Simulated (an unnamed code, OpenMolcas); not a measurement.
# Abstraction of F: C2H3F3 + OH → C2H3F2 + HOF

Species: C2H3F3 (1,1,2-trifluoroethane) `FCC(F)F`, singlet; OH, doublet; C2H3F2 `[CH2]C(F)F`, doublet; HOF (hypofluorous acid) `OF`, singlet. A radical takes F: the energy is the difference in strength between the C–F bond broken and the O–F bond made.

Shapes, held fixed at every level: PBE0-D4/def2-TZVP. Flexible molecules stand in one conformer, not always the lowest. Programs: unnamed code, OpenMolcas 26.06. The zero-point and thermal change to 298 K, harmonic and unscaled (PBE0-D4/def2-TZVP), is -5.8 kJ/mol.

```csv
level,kind,ΔH(298 K) (kJ/mol),less CCSD(T)/CBS estimate
B3LYP/6-31G* (spherical functions),global hybrid,+252.1,-13.4
r2SCAN0-D4/def2-TZVPP,global hybrid,+271.9,+6.4
wB97M-V/def2-TZVPP,range-separated hybrid,+262.6,-2.9
MP2/def2-SVP,perturbation theory,+274.2,+8.7
MP2/def2-TZVPP,perturbation theory,+268.3,+2.8
CCSD/def2-SVP,coupled cluster or CI,+278.5,+13.0
CCSD/def2-TZVPP,coupled cluster or CI,+275.9,+10.4
CCSD(T)/CBS estimate,coupled cluster or CI,+265.5,0.0
```

The highest level, CCSD(T)/CBS estimate, gives ΔH(298 K) = +265.5 kJ/mol; the levels span +252.1 to +278.5. The column of differences is taken from that level and isn't an error. No measured value is set beside it here. Open shells run unrestricted unless RO is named. The CBS estimate extrapolates MP2 from def2-TZVPP and def2-QZVPP and adds CCSD(T) − MP2 in the triple-zeta set, cores frozen.

The unnamed code was a development build.
